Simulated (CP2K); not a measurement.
# C2H2FNO (SMILES N#COCF) at GFN1-xTB, part 2 of 2

CP2K 2026.2. The steps go on from the part before.

## (3) The doublet cation, same level

Contents of molecule.xyz:

```xyz
7

N      1.845800    -0.989600     1.394100
C      1.086400    -0.857300     0.535600
O      0.249300    -0.730400    -0.430000
C     -0.589600     0.431400    -0.337100
F     -1.373100     0.390700    -1.418800
H     -1.195200     0.361300     0.569800
H      0.037700     1.326000    -0.359300
```

Contents of calc.inp:

```
&GLOBAL
   PROJECT_NAME calc
   RUN_TYPE ENERGY_FORCE
   PRINT_LEVEL MEDIUM
&END

&FORCE_EVAL
   METHOD Quickstep
   &DFT
      CHARGE 1
      MULTIPLICITY 2
      LSD T
      &QS
         METHOD XTB
         EPS_DEFAULT 1.0E-10
         &XTB
            GFN_TYPE TBLITE
            &TBLITE
               METHOD GFN1
            &END
            CHECK_ATOMIC_CHARGES F
         &END
      &END
      &POISSON
         PERIODIC NONE
         POISSON_SOLVER ANALYTIC
      &END
      &SCF
         SCF_GUESS ATOMIC
         EPS_SCF 1.0E-07
         MAX_SCF 150
         ADDED_MOS 4
         &DIAGONALIZATION
            ALGORITHM STANDARD
         &END
         &MIXING
            METHOD DIRECT_P_MIXING
            ALPHA 0.4
         &END
      &END
      &PRINT
         &MOMENTS
            PERIODIC F
            REFERENCE COM
            MAX_MOMENT 1
         &END
         &MO ON
            ENERGIES T
            OCCUPATION_NUMBERS T
            NDIGITS 6
            &EACH
               QS_SCF 0
            &END
            ADD_LAST NUMERIC
         &END
         &HIRSHFELD OFF
         &END
      &END
   &END
   &SUBSYS
      &CELL
         ABC 15.2 14.3 14.8
         PERIODIC NONE
      &END
      &TOPOLOGY
         COORD_FILE_NAME molecule.xyz
         COORD_FILE_FORMAT XYZ
         &CENTER_COORDINATES
         &END
      &END
   &END
   &PRINT
      &FORCES ON
      &END
   &END
&END
```

The run is started by

```console
$ OMP_NUM_THREADS=1 cp2k.psmp -i calc.inp -o calc.out
```

The program printed:

```text
CP2K| version string:                                       CP2K version 2026.2
 CP2K| Input file name                                                  calc.inp

 GLOBAL| Basis set file name                                           BASIS_SET
 GLOBAL| Potential file name                                           POTENTIAL
 GLOBAL| Coordinate file name                                       molecule.xyz
 GLOBAL| Method name                                                        CP2K
 GLOBAL| Project name                                                       calc
 GLOBAL| Run type                                                   ENERGY_FORCE
 GLOBAL| FFT library                                                       FFTW3
 GLOBAL| Diagonalization library                                       ScaLAPACK
 GLOBAL| Global print level                                               MEDIUM
 GLOBAL| Total number of message passing processes                             1
 GLOBAL| Number of threads for this process                                    1
 GLOBAL| CPU model name                                                  UNKNOWN

 CELL| Volume [angstrom^3]:                                          3216.928000
 CELL| Vector a [angstrom]:      15.200     0.000     0.000   |a| =    15.200000
 CELL| Vector b [angstrom]:       0.000    14.300     0.000   |b| =    14.300000
 CELL| Vector c [angstrom]:       0.000     0.000    14.800   |c| =    14.800000
 CELL| Angle (b,c), alpha [degree]:                                    90.000000
 CELL| Angle (a,c), beta  [degree]:                                    90.000000
 CELL| Angle (a,b), gamma [degree]:                                    90.000000
 CELL| Numerically orthorhombic:                                             YES
 CELL| Periodicity                                                          NONE

 GENERATE|  Preliminary Number of Bonds generated:                             0
 GENERATE|  Achieved consistency in connectivity generation.

                  #####   #####        #     #   #     #       #
                 #     # #     #      #    ##### #     #   # #####  ####
                 #     # #           #       #   ###   #       #   #    #
                 #     #  #####     #        #   #  #  #   #   #   ######
                 #   # #       #   #         #   #   # #   #   #   #
                 #    #  #     #  #          #   #  #  # # #   #    #   #
                  #### #  #####  #           #   ###   ##  #   #     ###

                                   GFN1-xTB
                                 Version 0.0

 xTB| Parameter file                                             xTB1_parameters
 xTB| Basis expansion STO-NG                                                   6
 xTB| Basis expansion STO-NG for Hydrogen                                      4
 xTB| Repulsive pair potential accuracy                               0.1000E-09
 xTB| Repulsive enhancement factor                                      0.000000
 xTB| Halogen interaction potential                                            T
 xTB| Halogen interaction potential cutoff radius                         20.000
 xTB| Nonbonded interactions                                                   F
 xTB| vdW potential type:                                              DFTD3(BJ)
 xTB| D3 Dispersion: Parameter                                         dftd3.dat
 xTB| Huckel constants ks kp kd                        1.850     2.250     2.000
 xTB| Huckel constants ksp k2sh                                  2.080     2.850
 xTB| Mataga-Nishimoto exponent                                            2.000
 xTB| Repulsion potential exponent                                         1.500
 xTB| Coordination number scaling kcn(s) kcn(p) kc     0.006    -0.003    -0.005
 xTB| Electronegativity scaling                                           -0.007
 xTB| Halogen potential scaling kxr kx2                          1.300     0.440
 xTB| SCC mixer:                                                       AUTO
 xTB| tblite accuracy:                                                 1.000E+00
 xTB| tblite SCC mixer damping:                                            0.400
 xTB| tblite SCC mixer iterations:                                           250
 xTB| tblite SCC mixer memory:                                               250
 xTB| tblite SCC mixer solver:                                         GVD
 xTB| tblite SCC mixer omega0:                                         1.000E-02
 xTB| tblite SCC mixer min weight:                                     1.000E+00
 xTB| tblite SCC mixer max weight:                                     1.000E+05
 xTB| tblite SCC mixer weight factor:                                  1.000E-02

 ATOMIC KIND INFORMATION

  1. Atomic kind: N                                     Number of atoms:       1

     Orbital Basis Set                                                 N _STO-6G

       Number of orbital shell sets:                                           2
       Number of orbital shells:                                               2
       Number of primitive Cartesian functions:                               12
       Number of Cartesian basis functions:                                    4
       Number of spherical basis functions:                                    4
       Norm type:                                                              3

     AE Potential information for                                       Nitrogen
       Gaussian exponent of the core charge distribution:               3.555556
       Electronic configuration (s p d ...):                       2   3   0   0

[... 141 lines left out ...]
  Step     Update method      Time    Convergence         Total energy    Change
[... 22 lines left out ...]
  *** SCF run converged in    20 steps ***

  Core Hamiltonian energy:                                    -18.02342740075574
  Repulsive potential energy:                                   0.16287648370076
  Electrostatic energy:                                         0.19457490683390
  Self-consistent dispersion energy:                            0.00000000000000
  Non-self consistent dispersion energy:                       -0.00158195901110
  Correction for halogen bonding:                               0.00000000000000
  Electronic entropic energy:                                  -0.00001839503494
  Fermi energy:                                                -0.76086278855245

  Total energy:                                               -17.67144900010410
  Total energy (extrapolated to T->0):                        -17.67143980258663

 MULLIKEN POPULATION ANALYSIS

 # Atom  Element  Kind  Atomic population (alpha,beta)   Net charge  Spin moment
      1   N          1           2.724957     2.286781    -0.011738     0.438176
      2   C          2           1.736348     1.735553     0.528099     0.000795
      4   C          2           1.808356     1.750630     0.441015     0.057726
      3   O          3           3.218664     2.995423    -0.214087     0.223242
      5   F          4           3.609000     3.501047    -0.110047     0.107953
      6   H          5           0.450701     0.365697     0.183602     0.085003
      7   H          5           0.450713     0.366131     0.183156     0.084583
 # Total charge and spin        13.998739    13.001261     1.000000

 TB_DIPOLE| Dipole type                                             non-periodic
 TB_DIPOLE| Ref. Point [Bohr]      14.13073509      12.65128855      13.71238523
 TB_DIPOLE| Moment [a.u.]           0.11947274       0.86687500       1.05992471
 TB_DIPOLE| Moment [Debye]          0.30366940       2.20337625       2.69405964
 TB_DIPOLE| Derivative [a.u.]       0.00000000       0.00000000       0.00000000

 MO| ALPHA EIGENVALUES AND OCCUPATION NUMBERS
 MO|
 MO|  Index      Eigenvalue [a.u.]        Eigenvalue [eV]             Occupation
 MO|      1              -1.160199             -31.570612               1.000000
 MO|      2              -1.153040             -31.375825               1.000000
 MO|      3              -1.065032             -28.981002               1.000000
[... 20 lines of this table left out ...]
 MO|     24               1.080755              29.408841               0.000000
 MO| Sum:                                                              13.998739
 MO| E(Fermi):           -0.760863 a.u.        -20.704129 eV

 MO| BETA EIGENVALUES AND OCCUPATION NUMBERS
 MO|
 MO|  Index      Eigenvalue [a.u.]        Eigenvalue [eV]             Occupation
 MO|      1              -1.150783             -31.314407               1.000000
 MO|      2              -1.146059             -31.185860               1.000000
 MO|      3              -1.049976             -28.571295               1.000000
[... 13 lines of this table left out ...]
 MO|     17              -0.392747             -10.687191               0.000000
 MO| Sum:                                                              13.001261
 MO| E(Fermi):           -0.760863 a.u.        -20.704129 eV

 ENERGY| Total FORCE_EVAL ( QS ) energy [hartree]            -17.671449000104104

 FORCES| Atomic forces [hartree/bohr]
 FORCES|   Atom     x               y               z               |f|
 FORCES|      1  1.87769103E-02 -3.66356798E-03  2.07967553E-02   2.82577267E-02
 FORCES|      2 -2.87657143E-02 -8.42709781E-03 -4.62097010E-02   5.50801122E-02
 FORCES|      3  1.36422782E-02  2.30577938E-02  4.15565290E-02   4.94440969E-02
[... 4 lines of this table left out ...]
 FORCES| Sum     3.61473004E-16  7.11236625E-17 -1.30537942E-16
 FORCES| Total atomic force                                       3.90847109E-16

 MEMORY| Estimated peak process memory [MiB]                                 143

 -------------------------------------------------------------------------------
 ----                             MULTIGRID INFO                            ----
 -------------------------------------------------------------------------------
 total grid count     :          3540              cutoff [a.u.]            1.00

 -------------------------------------------------------------------------------
 -                                                                             -
 -                                T I M I N G                                  -
 -                                                                             -
 -------------------------------------------------------------------------------
 SUBROUTINE                       CALLS  ASD         SELF TIME        TOTAL TIME
                                MAXIMUM       AVERAGE  MAXIMUM  AVERAGE  MAXIMUM
 CP2K                                 1  1.0    0.004    0.004    0.090    0.090
 qs_forces                            1  2.0    0.000    0.000    0.076    0.076
 qs_energies                          1  3.0    0.000    0.000    0.072    0.072
 scf_env_do_scf                       1  4.0    0.000    0.000    0.066    0.066
 scf_env_do_scf_inner_loop           20  5.0    0.002    0.002    0.066    0.066
 qs_scf_new_mos                      20  6.0    0.000    0.000    0.056    0.056
 cp_dbcsr_plus_fm_fm_t               44  7.9    0.001    0.001    0.036    0.036
 calculate_dm_sparse                 42  7.0    0.000    0.000    0.034    0.034
 dbcsr_multiply_generic              44  8.9    0.002    0.002    0.027    0.027
 make_m2s                            88  9.9    0.001    0.001    0.014    0.014
 copy_dbcsr_to_fm                    80  7.5    0.001    0.001    0.012    0.012
 dbcsr_complete_redistribute        167  9.2    0.005    0.005    0.010    0.010
 qs_diis_b_step                      19  7.0    0.000    0.000    0.010    0.010
 qs_init_subsys                       1  2.0    0.002    0.002    0.008    0.008
 copy_fm_to_dbcsr                    87  8.9    0.000    0.000    0.007    0.007
 -------------------------------------------------------------------------------

 -------------------------------------------------------------------------------
```

Wall time 0.48 s (1 thread of Arm Neoverse N1, shared host); peak memory 0.14 GiB.

## (4) Outcome

This closing draws on all 2 parts.

Level: GFN1-xTB.

```
                                                  quantity         value
                             singlet C2H2FNO: total energy  -18.29321 Eh
singlet C2H2FNO: dipole moment (from atomic charges alone)        2.45 D
                              singlet C2H2FNO: HOMO energy     -13.14 eV
                              singlet C2H2FNO: LUMO energy      -6.69 eV
                            singlet C2H2FNO: HOMO–LUMO gap       6.45 eV
                 singlet C2H2FNO: largest force on an atom    1.414 eV/Å
                              doublet cation: total energy  -17.67145 Eh
        doublet cation: HOMO energy (highest over α and β)     -20.88 eV
         doublet cation: LUMO energy (lowest over α and β)     -20.53 eV
                  doublet cation: largest force on an atom    2.832 eV/Å
        vertical ionisation energy (to the doublet cation)     16.919 eV
```

What this shows: The vertical ionisation energy comes to 16.92 eV (1632 kJ/mol). The largest force (singlet C2H2FNO) is 1.41 eV/Å: the shape isn't a stationary point for this species at this level. No empirical shift is applied, and without it xTB methods put this difference several eV too high. The dipole (singlet C2H2FNO) comes from point charges on the atoms alone, without atomic dipoles, so it is partial.
